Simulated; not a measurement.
Input for the program: R-CCSD(T)/def2-SVPD on PH3 (SMILES P).

Input:
```yaml
crystal:
  periodic: [false, false, false]
  atoms:
    - {symbol: P, position_ang: [-0.49586256, -0.55325308, 0.41387255]}
    - {symbol: H, position_ang: [-1.84810845, -0.66957907, 0.01012929]}
    - {symbol: H, position_ang: [-0.16150490, 0.39960014, -0.57888956]}
    - {symbol: H, position_ang: [-0.05445446, -1.66632094, -0.34205956]}
basis:
  gaussian:
    orbitals: def2-SVPD
magnetization: {spin_polarized: false}
correlation: {method: ccsd_t, electrons: outside_noble_gas}
scf: {lower_state_search: off}
```

The head of its log:

```
Functional definition: HF
[...]
these checks for a lower state are left out or cut short: stability, starts, cluster_reference, orbital_swaps, neighbouring_geometries, increment
integrals: 0.01 GiB planned
455 factors; integrals over basis functions are off by at most 1.1e-3 eV
mean field: 0.07 GiB planned
mean field evaluation 1: about -9315.7609 eV, gradient 9.2e0 eV
mean field evaluation 2: about -9315.7603 eV, gradient 9.2e0 eV
mean field evaluation 4: about -9316.2689 eV, gradient 7.2e-1 eV
mean field evaluation 8: about -9316.2734 eV, gradient 2.0e-4 eV
mean field -9316.27341337 eV, -342.3667331443 hartree, gradient 2.7e-6 eV, S^2 0.000000; 0 other end points of the search recorded, 0 dependent functions left out
5 core orbitals not correlated
reference -9316.27341337 eV, -342.3667331443 hartree; 4, 4 occupied and 39, 39 virtual orbitals, 455 factors
```

Task: Predict the final total energy.

Result: -342.5421 hartree (reference determinant -342.3667, T1 diagnostic 0.013).
